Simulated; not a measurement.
Mulliken charges of C₂H₄S₂, SMILES `C1CSS1` from PBE/def2-TZVPP (PBE0-D4/def2-TZVP geometry).

```
atom   x (Å)   y (Å)   z (Å)  charge (e)
  C1  -0.611   0.428  -0.242      -0.099
  C2   0.709  -0.015   0.375      -0.099
  S3   0.396  -1.812   0.256      -0.103
  S4  -0.877  -1.072  -1.252      -0.103
  H5  -0.568   1.338  -0.842       0.095
  H6  -1.399   0.509   0.508       0.107
  H7   1.558   0.251  -0.257       0.107
  H8   0.884   0.316   1.399       0.095
```

Question: By hand: the dipole of these point charges (1 e Å = 4.8032 D).

Answer: Σ q r = (0.087, 0.495, 0.169) e Å, of length 0.530 e Å = 2.55 D.

Question: How does the dipole of the full density compare? (An estimate is asked.)

Answer: Computed: (0.081, 0.461, 0.158) e Å, 2.37 D; the point charges give 1.08 times that, at 0° from its direction.

Point charges leave out the atoms' own dipoles, such as those of lone pairs, and Mulliken's split depends on the basis, so the close match here is no proof of good charges.

Wall-clock times of runs on this molecule (8 atoms): PBE0-D4/def2-TZVPP single point, 4 s; PBE0-D4/def2-TZVP relaxation, 23 s; PBE0-D4/def2-TZVP vibrational analysis, 2.1 min. They ran on 2 threads of Arm Neoverse V1. The hosts were shared, so the times are rough. The program was a development build.
